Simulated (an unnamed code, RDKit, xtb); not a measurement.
Species: isobutane, C4H10, net charge 0, singlet state. SMILES: CC(C)C

Atoms: C1, H2, C3, H4, H5, H6, C7, H8, H9, H10, C11, H12, H13, H14. Bonds: C1-H2, C1-C3, C1-C7, C1-C11, C3-H4, C3-H5, C3-H6, C7-H8, C7-H9, C7-H10, C11-H12, C11-H13, C11-H14.

Optimised bond lengths (Å) and angles (degrees) at several levels: GFN-FF with xtb; UFF with RDKit; GFN1-xTB with xtb; GFN2-xTB with xtb; B3LYP-D3(BJ)/def2-TZVP with the unnamed code.

```csv
coordinate,GFN-FF,UFF,GFN1-xTB,GFN2-xTB,B3LYP-D3(BJ)/def2-TZVP
C1-H2,1.107,1.112,1.099,1.096,1.096
C1-C3,1.530,1.532,1.531,1.527,1.529
C3-H4,1.091,1.111,1.091,1.088,1.094
C3-H5,1.092,1.111,1.091,1.088,1.092
H2-C1-C3,108.0,108.3,108.4,108.5,107.9
C3-C1-C7,110.9,110.6,110.5,110.4,111.0
```
